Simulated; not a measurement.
A run for the program: U-PBE/cc-pV(T+d)Z on SiH, 2S+1 = 2, a point of a bond scan (R = 6.118 Å). Files ending in .json are basis or fitting sets from the Basis Set Exchange.

Input:
```yaml
crystal:
  periodic: [false, false, false]
  atoms:
    - {symbol: Si, position_ang: [-0.00000000, -0.00000000, -0.10197149]}
    - {symbol: H, position_ang: [0.00000000, 0.00000000, 6.01631787]}
basis:
  gaussian:
    orbitals: cc-pV_T+d_Z.json
hamiltonian:
  xc: {name: PBE}
magnetization: {spin_polarized: true, initial_magnetization: 1}
```

Output:

```
WARN dft: RAYON_NUM_THREADS=1 ignored (pool sized by the plan → 1); use --threads N
Functional definition: PBE
integrals: 0.01 GiB planned
358 factors; their error is unknown
mean field: 0.09 GiB planned
mean field evaluation 1: about -7875.8859 eV, gradient 1.4e1 eV
mean field evaluation 2: about -7867.5576 eV, gradient 2.2e1 eV
mean field evaluation 4: about -7876.5012 eV, gradient 1.1e1 eV
mean field evaluation 8: about -7876.7037 eV, gradient 1.0e1 eV
mean field evaluation 16: about -7883.8580 eV, gradient 1.8e-1 eV
mean field evaluation 32: about -7883.8526 eV, gradient 9.1e-3 eV
mean field evaluation 64: about -7883.8525 eV, gradient 2.0e-6 eV
mean field evaluation 96: about -7883.7281 eV, gradient 3.3e0 eV
mean field -7883.85261684 eV, -289.7262398017 hartree, gradient 6.6e-6 eV, S^2 1.753963; 8 other end points of the search recorded, 0 dependent functions left out
reference -7883.85265560 eV, -289.7262412261 hartree; 8, 7 occupied and 45, 46 virtual orbitals, 358 factors
Total energy: -7883.85265560 eV, -289.7262412261 hartree
```

The calculation finished and met its thresholds. Its determinant has ⟨S²⟩ = 1.75, a mixture of spin states.

Cost: around 4 core-seconds (rough).
